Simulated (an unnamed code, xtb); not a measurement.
Species: CN (charge 0, doublet). SMILES: [C]#N

Atoms: C1, N2. Bonds: C1-N2.

Optimised bond lengths (Å) and angles (degrees) at several levels: GFN2-xTB with xtb; HF/def2-TZVP with the unnamed code; SVWN5/def2-TZVP with the unnamed code; B3LYP-D3(BJ)/def2-TZVP with the unnamed code; PBE0/def2-TZVP with the unnamed code. The HF and DFT runs are spin-unrestricted. The HF solution is strongly spin-contaminated (⟨S²⟩ = 1.07, against 0.75 for a pure doublet); the three functionals give 0.75 to 0.76.

```csv
coordinate,GFN2-xTB,HF/def2-TZVP,SVWN5/def2-TZVP,B3LYP-D3(BJ)/def2-TZVP,PBE0/def2-TZVP
C1-N2,1.136,1.149,1.167,1.162,1.160
```
